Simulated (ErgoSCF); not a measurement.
**BNH2 (SMILES B[N]): UB3LYP5/Ahlrichs VDZ**

Aim: the vertical triplet–singlet gap of BNH2 at UB3LYP5/Ahlrichs VDZ, from 2 runs. 

The results are computed with ErgoSCF 3.8.

8 further runs of the same task are left out: 2 that didn't finish, 6 set aside as unsound or not needed.

## Step 1: The molecule

BNH2 has 4 atoms, charge 0, and is taken as a triplet. As SMILES, `B[N]`. The shape is that of a GFN2-xTB optimisation.

Bond lengths: B1–N2 1.312 Å, B1–H3 1.184 Å, B1–H4 1.184 Å. Angles: N2–B1–H3 118.7°, N2–B1–H4 118.7°, H3–B1–H4 122.6°.

## Step 2: A single-point energy at UB3LYP5/Ahlrichs VDZ

run.inp reads:

```
set_nthreads(1)
tmpdir = "."
scf.max_number_of_iterations = 80
scf.convergence_threshold = 1e-06
scf.output_mulliken_pop = 1
basis = "Ahlrichs-VDZ"
scf.use_diagonalization = 1
spin_polarization = 2
XC.type = "Turbo"
molecule_inline Angstrom
B       -0.035750       0.006580      -0.023930
N        1.041780      -0.191660       0.697680
H       -1.056920      -0.473990       0.334600
H        0.050890       0.659060      -1.008340
EOF
run "B3LYP"
```

Launch:

```
$ ergo run.inp
```

Output:

```text
[...]
INDF Weighted mixed functional:
[...]
INSC Energy   1 =        -47.47344534530
[...]
INDE E_LUMO =         -0.20933614717
[...]
INSC Energy  78 =        -80.51833131632  ( diff     -0.000000000078586 )
[...]
RESC CONVERGED after  78 iterations.
RESC FINAL ENERGY:        -80.51833131632
RESC FINAL <S2> =          2.00425827230
[...]
INSC SCF: dipole_moment_x [atomic units] =      -0.43221532
INSC SCF: dipole_moment_y [atomic units] =       0.07958230
INSC SCF: dipole_moment_z [atomic units] =      -0.28939274
[...]
```

Wall time 20 s (1 thread of Intel Xeon at 2.50GHz (Skylake/Cascade Lake), shared host).

## Step 3: The singlet

run.inp reads:

```
set_nthreads(1)
molecule_inline Angstrom
B     -0.035750     0.006580    -0.023930
N      1.041780    -0.191660     0.697680
H     -1.056920    -0.473990     0.334600
H      0.050890     0.659060    -1.008340
EOF
scf.convergence_threshold = 1e-06
XC.type = "Turbo"
tmpdir = "."
charge = 0
scf.force_unrestricted = 1
scf.max_number_of_iterations = 80
scf.output_mulliken_pop = 1
spin_polarization = 0
scf.use_diagonalization = 1
basis = "Ahlrichs-VDZ"
run "B3LYP"
```

Launch:

```
$ ergo run.inp
```

Output:

```text
[...]
INDF Weighted mixed functional:
[...]
INSC Energy   1 =        -47.44105617522
[...]
INDE E_LUMO =         -0.17234169430
[...]
INSC Energy  21 =        -80.54877039277  ( diff     -0.000000000015888 )
[...]
RESC CONVERGED after  21 iterations.
RESC FINAL ENERGY:        -80.54877039277
RESC FINAL <S2> =         -0.00000000000
[...]
INSC SCF: dipole_moment_x [atomic units] =      -0.57599630
INSC SCF: dipole_moment_y [atomic units] =       0.10596721
INSC SCF: dipole_moment_z [atomic units] =      -0.38574332
[...]
```

Wall time 4.5 s (1 thread of Intel Xeon at 2.50GHz (Skylake/Cascade Lake), shared host).

## Step 4: Outcome

At UB3LYP5/Ahlrichs VDZ:

| quantity | value |
| --- | --- |
| triplet: total energy | -80.51833 Eh |
| triplet: dipole moment | 1.34 D |
| triplet: ⟨S²⟩ | 2.004 |
| singlet: total energy | -80.54877 Eh |
| singlet: dipole moment | 1.78 D |
| vertical energy of the singlet above the triplet | -0.828 eV |

**Reading.** At this shape the singlet lies 0.83 eV (79.9 kJ/mol) below the triplet. Mulliken charges (singlet) run from -0.30 on B1 to +0.14 on H4.
